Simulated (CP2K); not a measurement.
**HNO2 (nitrous acid): B3LYP/6-31G(d) (spherical functions)**

Aim: the vertical ionisation energy of HNO2 (nitrous acid) at B3LYP/6-31G* (spherical functions), from 2 runs. 

The calculation is run with CP2K 2026.2.

7 further runs of the same task are left out: 4 that didn't finish, 3 set aside as unsound or not needed.

## (1) The molecule

The species is HNO2 (4 atoms), meant as a singlet with charge 0. As SMILES, `O=NO`. The coordinates come from a PBE0-D4/def2-TZVP relaxation.

Bond lengths: O1–N2 1.162 Å, N2–O3 1.397 Å, O3–H4 0.967 Å. Angles: O1–N2–O3 111.2°, N2–O3–H4 102.9°.

## (2) A single-point energy at B3LYP/6-31G(d) (spherical functions)

The input, molecule.inp:

```
&GLOBAL
  PROJECT_NAME molecule
  RUN_TYPE ENERGY
  PRINT_LEVEL MEDIUM
&END

&FORCE_EVAL
  METHOD QS
  &DFT
    BASIS_SET_FILE_NAME ./6_31gs.basis
    POTENTIAL_FILE_NAME POTENTIAL
    ! Quickstep
    &QS
      METHOD GAPW
      EPS_DEFAULT 1.0E-10
    &END
    ! real-space grids
    &MGRID
      CUTOFF 280
      REL_CUTOFF 50
      NGRIDS 4
    &END
    &POISSON
      PERIODIC NONE
      POISSON_SOLVER MULTIPOLE
    &END
    ! SCF settings
    &SCF
      SCF_GUESS ATOMIC
      EPS_SCF 1.0E-07
      MAX_SCF 100
      ADDED_MOS 5
      &DIAGONALIZATION
        ALGORITHM STANDARD
      &END
      &MIXING
        METHOD DIRECT_P_MIXING
        ALPHA 0.4
      &END
    &END
    &XC
      &XC_FUNCTIONAL
        &HYB_GGA_XC_B3LYP
        &END
      &END
      ! exact exchange
      &HF
        FRACTION 0.2
        &SCREENING
          EPS_SCHWARZ 1.0E-10
        &END
        &MEMORY
          MAX_MEMORY 1050
        &END
      &END
    &END
    ! extra output
    &PRINT
      &MOMENTS
        PERIODIC F
        REFERENCE COM
        MAX_MOMENT 1
      &END
      &MO ON
        ENERGIES T
        OCCUPATION_NUMBERS T
        NDIGITS 6
        &EACH
          QS_SCF 0
        &END
        ADD_LAST NUMERIC
      &END
      &LOWDIN ON
      &END
      &HIRSHFELD OFF
      &END
      &MO_MOLDEN ON
        NDIGITS 8
      &END
    &END
  &END
  ! structure
  &SUBSYS
    &CELL
      ABC 7.8 7.9 9.8
      PERIODIC NONE
    &END
    &COORD
      O      0.413650     0.047230     1.437260
      N      0.320150    -0.419400     0.377370
      O     -0.362650     0.434660    -0.492650
      H     -0.371140    -0.062490    -1.321980
    &END
    &TOPOLOGY
      &CENTER_COORDINATES
      &END
    &END
    &KIND O
      BASIS_SET 6-31Gs
      POTENTIAL ALL
      LEBEDEV_GRID 194
      RADIAL_GRID 100
    &END
    &KIND N
      BASIS_SET 6-31Gs
      POTENTIAL ALL
      LEBEDEV_GRID 194
      RADIAL_GRID 100
    &END
    &KIND H
      BASIS_SET 6-31Gs
      POTENTIAL ALL
      LEBEDEV_GRID 194
      RADIAL_GRID 100
    &END
  &END
&END
```

Launch:

```console
$ OMP_NUM_THREADS=1 cp2k.psmp molecule.inp > molecule.out
```

The log of the run:

```text
CP2K| version string:                                       CP2K version 2026.2
 CP2K| Input file name                                              molecule.inp

 GLOBAL| Basis set file name                                      ./6_31gs.basis
 GLOBAL| Potential file name                                           POTENTIAL
 GLOBAL| Coordinate file name                                      __STD_INPUT__
 GLOBAL| Method name                                                        CP2K
 GLOBAL| Project name                                                   molecule
 GLOBAL| Run type                                                         ENERGY
 GLOBAL| FFT library                                                       FFTW3
 GLOBAL| Diagonalization library                                       ScaLAPACK
 GLOBAL| Global print level                                               MEDIUM
 GLOBAL| Total number of message passing processes                             1
 GLOBAL| Number of threads for this process                                    1
 GLOBAL| CPU model name                                                  UNKNOWN

 CELL| Volume [angstrom^3]:                                           603.876000
 CELL| Vector a [angstrom]:       7.800     0.000     0.000   |a| =     7.800000
 CELL| Vector b [angstrom]:       0.000     7.900     0.000   |b| =     7.900000
 CELL| Vector c [angstrom]:       0.000     0.000     9.800   |c| =     9.800000
 CELL| Angle (b,c), alpha [degree]:                                    90.000000
 CELL| Angle (a,c), beta  [degree]:                                    90.000000
 CELL| Angle (a,b), gamma [degree]:                                    90.000000
 CELL| Numerically orthorhombic:                                             YES
 CELL| Periodicity                                                          NONE

 GENERATE|  Preliminary Number of Bonds generated:                             0
 GENERATE|  Achieved consistency in connectivity generation.

 PW_GRID| Information for grid number                                          1
 PW_GRID| Cutoff [a.u.]                                                     33.2
 PW_GRID| spherical cutoff:                                                   NO
 PW_GRID|   Bounds   1              0      49                Points:          50
 PW_GRID|   Bounds   2              0      49                Points:          50
 PW_GRID|   Bounds   3              0      49                Points:          50
 PW_GRID| Volume element (a.u.^3)  0.3260E-01     Volume (a.u.^3)      4075.1573
 PW_GRID| Grid span                                                    HALFSPACE

 DFT| Spin restricted Kohn-Sham (RKS) calculation                            RKS
 DFT| Multiplicity                                                             1
 DFT| Number of spin states                                                    1
 DFT| Charge                                                                   0
 DFT| Self-interaction correction (SIC)                                       NO
 DFT| Cutoffs: density                                              1.000000E-10
 DFT|          gradient                                             1.000000E-10
 DFT|          tau                                                  1.000000E-10
 DFT|          cutoff_smoothing_range                               0.000000E+00
 DFT| XC density smoothing                                                  NONE
 DFT| XC derivatives                                                          PW

 FUNCTIONAL| HYB_GGA_XC_B3LYP:
 FUNCTIONAL| {scale=1.000, spin-unpolarized}

[... 214 lines left out ...]
  Step     Update method      Time    Convergence         Total energy    Change
[... 1 line left out ...]
  Decoupling Energy:                                              -0.0000006096
[... 2 lines left out ...]
  Decoupling Energy:                                               0.0001087260
[... 1 line left out ...]
  Decoupling Energy:                                               0.0001024307
[... 1 line left out ...]
  Decoupling Energy:                                               0.0001380814
[... 1 line left out ...]
  Decoupling Energy:                                               0.0001415175
[... 1 line left out ...]
  Decoupling Energy:                                               0.0001612470
[... 1 line left out ...]
  Decoupling Energy:                                               0.0001518482
[... 1 line left out ...]
  Decoupling Energy:                                               0.0001574723
[... 1 line left out ...]
  Decoupling Energy:                                               0.0001559188
[... 1 line left out ...]
  Decoupling Energy:                                               0.0001562575
[... 1 line left out ...]
  Decoupling Energy:                                               0.0001561774
[... 1 line left out ...]
  Decoupling Energy:                                               0.0001562155
[... 1 line left out ...]
  Decoupling Energy:                                               0.0001562055
[... 1 line left out ...]
  Decoupling Energy:                                               0.0001562155
[... 1 line left out ...]
  Decoupling Energy:                                               0.0001562100
[... 1 line left out ...]
  Decoupling Energy:                                               0.0001562116
[... 1 line left out ...]
  Decoupling Energy:                                               0.0001562112
[... 2 lines left out ...]
  *** SCF run converged in    17 steps ***

  Electronic density on regular grids:        -18.1134946151        5.8865053849
  Core density on regular grids:               24.0000000000        0.0000000000
  Hard and soft densities (Lebedev):          -30.8983134394      -25.0118080377
  Total Rho_soft + Rho1_hard - Rho1_soft      -24.0000000167
  Total charge density (r-space):              -0.0000000167
  Total Rho_soft + Rho0_soft (g-space):        -0.0000008465

  Overlap energy of the core charge distribution:               0.00000024722162
  Self energy of the core charge distribution:               -195.03029115779105
  Core Hamiltonian energy:                                    -19.85471739955064
  Hartree energy:                                              58.74893778486588
  Exchange-correlation energy:                                 -8.11256174181407
  Hartree-Fock Exchange energy:                                -4.65621221907891

  GAPW| Exc from hard and soft atomic rho1:                   -11.59270447438795
  GAPW| local Eh = 1 center integrals:                        -25.19136778473563

  Total energy:                                              -205.68891674527075

 MO| EIGENVALUES AND OCCUPATION NUMBERS
 MO|
 MO|  Index      Eigenvalue [a.u.]        Eigenvalue [eV]             Occupation
 MO|      1             -19.223258            -523.091455               2.000000
 MO|      2             -19.211206            -522.763505               2.000000
 MO|      3             -14.514511            -394.959919               2.000000
[... 13 lines of this table left out ...]
 MO|     17               0.626403              17.045295               0.000000
 MO| Sum:                                                              24.000000
 MO| E(Fermi):           -0.273534 a.u.         -7.443235 eV
 MO| Band gap:            0.200536 a.u.          5.456866 eV

 !-----------------------------------------------------------------------------!
                     Mulliken Population Analysis

 #  Atom  Element  Kind  Atomic population                           Net charge
       1     O        1          8.215621                             -0.215621
       2     N        2          6.733570                              0.266430
       3     O        1          8.470854                             -0.470854
       4     H        3          0.579955                              0.420045
 # Total charge                             24.000000                  0.000000

 !-----------------------------------------------------------------------------!

 LOWDIN POPULATION ANALYSIS

 #  Atom  Element  Kind  Atomic population                           Net charge
       1     O        1          8.094172                             -0.094172
       2     N        2          6.912175                              0.087825
       3     O        1          8.308952                             -0.308952
       4     H        3          0.684700                              0.315300
 # Total charge                             24.000000                  0.000000

 ELECTRIC/MAGNETIC MOMENTS
  Reference Point [Bohr]              7.52777368      7.52124824      9.91711767
  Charges
    Electronic=    -24.00000000    Core=    24.00000000    Total=     0.00000000
  Dipoles are based on the traditional operator.
  Dipole moment [Debye]
    X= -0.2590195E+00 Y= -0.7541365E+00 Z= -0.2062147E+01  Total=      2.2109421

 ENERGY| Total FORCE_EVAL ( QS ) energy [hartree]           -205.688916745270745

 MEMORY| Estimated peak process memory [MiB]                                 398

 -------------------------------------------------------------------------------
 ----                             MULTIGRID INFO                            ----
 -------------------------------------------------------------------------------
 count for grid        1:           4221          cutoff [a.u.]          140.00
 count for grid        2:            551          cutoff [a.u.]           46.67
 count for grid        3:            126          cutoff [a.u.]           15.56
 count for grid        4:              4          cutoff [a.u.]            5.19
 total gridlevel count  :           4902

 -------------------------------------------------------------------------------
 -                                                                             -
 -                                T I M I N G                                  -
 -                                                                             -
 -------------------------------------------------------------------------------
 SUBROUTINE                       CALLS  ASD         SELF TIME        TOTAL TIME
                                MAXIMUM       AVERAGE  MAXIMUM  AVERAGE  MAXIMUM
 CP2K                                 1  1.0    0.007    0.007   10.588   10.588
 qs_energies                          1  2.0    0.000    0.000   10.394   10.394
 scf_env_do_scf                       1  3.0    0.000    0.000   10.322   10.322
 scf_env_do_scf_inner_loop           17  4.0    0.001    0.001   10.322   10.322
 qs_ks_update_qs_env                 17  5.0    0.000    0.000    9.636    9.636
 rebuild_ks_matrix                   17  6.0    0.000    0.000    9.636    9.636
 qs_ks_build_kohn_sham_matrix        17  7.0    0.002    0.002    9.636    9.636
 qs_vxc_create                       17  8.0    0.000    0.000    5.076    5.076
 xc_vxc_pw_create                    17  9.0    0.055    0.055    5.076    5.076
 xc_functional_eval                 153 10.1    0.001    0.001    4.073    4.073
 libxc_lda_eval                     153 11.1    4.070    4.070    4.072    4.072
 xc_rho_set_and_dset_create          17 10.0    0.037    0.037    3.748    3.748
 fft_wrap_pw1pw2                    311 10.3    0.004    0.004    3.146    3.146
 fft_wrap_pw1pw2_140                206 11.7    0.031    0.031    3.044    3.044
 calculate_vxc_atom                  17  8.0    0.258    0.258    2.394    2.394
 -------------------------------------------------------------------------------

 -------------------------------------------------------------------------------
```

Run time: 11 s. Hardware: 1 thread of Arm Neoverse V2, shared host; peak memory 0.39 GiB.

(Continued in part 2 of 2.)
